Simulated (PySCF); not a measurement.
Donors bound to Ga(Cl)3. Gas-phase values, no solvent. One relaxed conformer stands for each flexible species; it need not be the lowest. Strings in code marks are SMILES.

Level of theory: PBE-D3(BJ)/def2-TZVP // PBE-D3(BJ)/def2-SVP (PySCF). All candidates: neutral, multiplicity 1. Delta-SCF ions had no search for a lower state. 

- vertical ionisation energy (Delta-SCF) = 12.00 eV
- LUMO = -0.41 eV
- dipole moment = 3.96 D

Problem. Say which member has these values.
(A) [Ga(Cl)3(NH3)]
(B) `O`
(C) `c1ccncc1`
(D) `CC#N`

Solution. D, `CC#N`. The others give `c1ccncc1`: 9.30 eV, -1.85 eV, 2.17 D; `O`: 12.65 eV, -0.13 eV, 2.07 D; [Ga(Cl)3(NH3)]: 9.94 eV, -1.77 eV, 6.03 D
